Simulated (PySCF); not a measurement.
Gas-phase reaction: 3 C2H3Cl + HCl = 2 CHCl2 + C4H8 (1-butene)

Method: PySCF energies (xtb for GFN2) plus ideal-gas RRHO corrections (1 bar). S°(298 K) at PBE0/def2-TZVP differs from the NASA 1993 table for C4H8 (1-butene) (-15 J/mol/K); whether the harmonic model or the table's entry is off was not settled. † marks an energy on the PBE0/def2-TZVP geometry and frequencies; other levels use their own. 6-31G* has spherical d functions here. Open shells (unrestricted): CHCl2 (multiplicity 2); the rest are closed-shell singlets. GFN2 has no spin-polarisation term. B3LYP is the form with VWN-RPA correlation. CHCl2: computed as isolated molecules; such fragments, hydroxides, amides, oligomers or adducts are transient or little studied in the gas. The harmonic model lacks anharmonicity and excited electronic states, which grow with temperature; levels with a mode under 35 cm⁻¹ are left out. Internal rotation in C4H8 (1-butene) is treated as a harmonic vibration of one conformer, which makes the entropy rough.

ΔH° and ΔS° at 298 K: B3LYP/6-31G* 175 kJ, -123 J/K; BLYP/def2-TZVP† 212 kJ, -121 J/K; GFN2-xTB 198 kJ, -121 J/K.

With the heat capacities included, give log10 K (1 bar) at 500, 800, 1200, 1600, 1800 K from B3LYP/6-31G*, BLYP/def2-TZVP†, GFN2-xTB.


```
T (K)  B3LYP/6-31G*  BLYP/def2-TZVP†  GFN2-xTB
-----  ------------  ---------------  --------
500           -24.8            -28.5     -27.1
800           -17.9            -20.1     -19.3
1200          -14.0            -15.4     -14.9
1600          -12.0            -13.0     -12.7
1800          -11.3            -12.2     -12.0
```
